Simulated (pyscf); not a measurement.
PySCF, gas phase, ωB97X-D3(BJ)/def2-SVP geometries.

Problem. Estimate by transition-state theory (the high-pressure limit) the rate constant of HN=Ta(Cl)(Cl)–Cl + HCl → H₂N–Ta(Cl)(Cl)(Cl)–Cl (singlet surface; Cl–H broken, H–N, Cl–Ta formed) at 900 K, with ωB97M-D3(BJ)/def2-TZVP energies (ideal gas, 1 atm, RRHO with modes under 100 cm⁻¹ raised to 100, one conformer, R ln 2 for chiral ones without a mode under 150 cm⁻¹; no tunnelling).

Solution. The electronic barrier is 7.0 kcal/mol and the thermal terms add +29.4, so ΔG‡ = 36.4 kcal/mol. With k_BT/h = 1.88e+13 s⁻¹ and RT = 1.788 kcal/mol, and a volume of 1.23e-19 cm³ per molecule at 1 atm, k = 3.3e-15 cm³ molecule⁻¹ s⁻¹. The product is born with the 39 kcal/mol of the reverse barrier and needs collisions to keep. Wigner's tunnelling factor for 791i cm⁻¹ would be 1.07. A shift of 1 kcal/mol in the barrier changes k by a factor 1.7. On the reactant side the descent ends in an adduct with a Cl–Ta contact, 2.5 kcal/mol under the separated species and 4.6 kcal/mol under the saddle at ωB97X-D3(BJ)/def2-TZVP. What is counted as formed (Cl–Ta) is already present as a longer contact in the reactant adduct; forming that adduct is a step of its own. At ωB97X-D3(BJ)/def2-TZVP the barrier from the zero used here is 2.2 kcal/mol. This is the saddle that the search found; another between the same sides may lie lower. Elements past Kr carry the def2 core potentials, without spin-orbit coupling.
